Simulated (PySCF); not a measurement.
# Complexes of fluoromethane

Gas-phase complexes of fluoromethane, each in one structure from a short search with a few starts, optimised by PBE0-D3(BJ)/def2-TZVPD; other ways of binding may lie lower. Energies in kcal/mol, CCSD(T) at its estimated basis limit, counterpoise-corrected (PySCF): interaction is complex less parts frozen as they stand in it. Contacts are written partner···fluoromethane; electrostatic, Pauli and orbital are terms of the uncorrected MP2 energy, whose rest is dispersion or correlation. The CCSD(T) estimate is Hartree-Fock/aug-cc-pVQZ, plus the MP2 correlation part extrapolated as X⁻³ from aug-cc-pVTZ and aug-cc-pVQZ, plus CCSD(T) less MP2 in aug-cc-pVDZ; noble-gas cores are frozen. It isn't the exact limit.

No frequency run checks that these structures are minima. 1 further partner within 0.25 kcal/mol of a listed one is not ranked.

Order these partners of fluoromethane by interaction energy, strongest first: formaldehyde, ammonia, acetylene, hydrogen cyanide, phosphine, dinitrogen, carbon monoxide, cyanide.

cyanide (-9.5), hydrogen cyanide (-3.6), formaldehyde (-3.0), acetylene (-2.3), ammonia (-1.9), phosphine (-1.6), carbon monoxide (-1.1), dinitrogen (-0.8).
```csv
partner,contact,distance (Å),interaction,electrostatic,Pauli,orbital
cyanide,N···C,2.90,-9.5,-11.0,6.2,-3.4
hydrogen cyanide,H···F,2.06,-3.6,-5.1,3.4,-1.3
formaldehyde,C···F,2.83,-3.0,-4.1,3.3,-0.9
acetylene,H···F,2.28,-2.3,-3.1,2.7,-0.6
ammonia,N···H,2.52,-1.9,-3.1,3.0,-0.8
phosphine,P···F,3.28,-1.6,-1.8,2.1,-0.4
carbon monoxide,C···F,3.07,-1.1,-1.2,1.4,-0.3
dinitrogen,N···H,2.92,-0.8,-0.4,0.7,-0.1
```

Time and hardware: 9 timed runs behind this (inputs of 7 to 9 atoms) needed 96 s to 8.3 min of wall time each (median 3.1 min), on one thread of various AMD EPYC, Arm Neoverse and Intel Xeon processors. The hosts were shared, so the times are rough.
